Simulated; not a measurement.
Input file:

```yaml
crystal:
  periodic: [false, false, false]
  atoms:
    - {symbol: Ta, position_ang: [0.084376, 0.005225, 0.144598]}
    - {symbol: Cl, position_ang: [-0.080498, 0.013599, -2.155109]}
    - {symbol: H, position_ang: [-0.003878, -0.018825, 2.010511]}
basis:
  gaussian: {orbitals: def2-SVP}
magnetization: {spin_polarized: false, initial_magnetization: 3}
correlation: {method: fic_mrcisd_q, electrons: outside_noble_gas}
```

```sh
$ dft run in.yaml --threads 1 --pin off --events-out ev --progress --plain --max-ram 2393MiB
```

(1) How does this run end?

Answers

(1) Refused. The input was made wrong on purpose (method needs an active space), so the run isn't a sound calculation of what was asked.
```
Error: this correlation method needs an active space: name one as the reference
```

Time and hardware: the CCSD(T)/def2-SVP run behind this (3 atoms in its input) lasted 0.03 s of wall time on one thread of Intel Xeon 6975P-C. The host was shared, and the program was a development build.
